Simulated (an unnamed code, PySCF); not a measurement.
Molecule: hydrogen fluoride with 1 CH3OH, CH5FO (charge 0, singlet). 
Structure (B3LYP-D3(BJ)/def2-TZVP (unnamed code) minimum search):
```xyz
8

F      0.0272    -1.7417     0.8145
H     -0.2712    -0.9032     0.4831
C      0.5842     1.2305    -0.5789
O     -0.6190     0.5612    -0.1790
H      1.0934     0.6914    -1.3810
H      1.2289     1.2540     0.2963
H      0.3720     2.2536    -0.8952
H     -1.2218     0.5067    -0.9281
```


Wanted: enthalpy of formation at 298 K (from the atomisation energy, B3LYP-D3(BJ)/def2-TZVP harmonic zero-point and thermal terms from the unnamed code, and the atoms' enthalpies of formation in the G2/97 table; no spin-orbit terms, and no core term in the frozen-core levels), in kcal/mol. Valence correlation only, unless marked. UHF or UKS for open shells. Spin-orbit coupling is left out. No relativistic terms. The coupled-cluster limit lacks core correlation, which all-electron functionals hold. CBS(X,Y): correlation extrapolated as X^-3; Hartree-Fock from the larger set. [CCSD(T)-MP2]/basis is that difference in the basis named.

| level | program | enthalpy of formation at 298 K (kcal/mol) |
|---|---|---|
| PBE-D3(BJ)/def2-TZVPD | unnamed code + dftd3 | -129.7 |
| M06-L-D4/def2-TZVPD | PySCF + dftd4 | -104.4 |
| r2SCAN-D3(BJ)/def2-TZVPD | unnamed code + dftd3 | -116.0 |
| BHLYP-D3(BJ)/def2-TZVPD | unnamed code + dftd3 | -93.8 |
| LC-wPBE-D4/def2-TZVPD | unnamed code + dftd4 | -115.1 |
| wB97M-V/def2-TZVPD | unnamed code | -118.4 |
| CCSD(T)/6-31G | unnamed code | -3.4 |
| CCSD(T)/6-31G* | unnamed code | -47.7 |
| RI-MP2/CBS(cc-pVTZ,cc-pVQZ)+[CCSD(T)-MP2]/cc-pVDZ | unnamed code | -125.9 |
| CCSD(T)/CBS(cc-pVTZ,cc-pVQZ) | unnamed code | -121.5 |
